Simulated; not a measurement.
```yaml
crystal:
  periodic: [false, false, false]
  atoms:
    - {symbol: C, position_ang: [-0.283192, 1.240348, -0.151814]}
    - {symbol: C, position_ang: [0.477658, -0.050168, -0.401251]}
    - {symbol: C, position_ang: [0.013990, -1.189336, 0.469613]}
    - {symbol: F, position_ang: [-1.313373, -1.491838, 0.203208]}
    - {symbol: H, position_ang: [-1.350594, 1.103127, -0.333383]}
    - {symbol: H, position_ang: [0.069831, 2.039593, -0.806352]}
    - {symbol: H, position_ang: [-0.160449, 1.576122, 0.881757]}
    - {symbol: H, position_ang: [0.384433, -0.351625, -1.449523]}
    - {symbol: H, position_ang: [1.547458, 0.093604, -0.211583]}
    - {symbol: H, position_ang: [0.081105, -0.930614, 1.532198]}
    - {symbol: H, position_ang: [0.598631, -2.096114, 0.287631]}
basis:
  gaussian: {orbitals: ANO-RCC-VTZP}
hamiltonian: {xc: {name: HF}}
correlation: {method: mp2, frozen_orbitals: {C: 9}}
accuracy: high
output: {forces: true}
```

```sh
$ dft run in.yaml --threads 4 --pin off --events-out ev --progress --plain --max-ram 10444MiB
```

Shortened log:

```
Functional definition: HF
Error: "frozen_orbitals" has no count for F
```

Problem. Something in this input is off. What?

Solution. Frozen orbitals are typed for one element alone, and the program wants a count for each. The program refused the input.
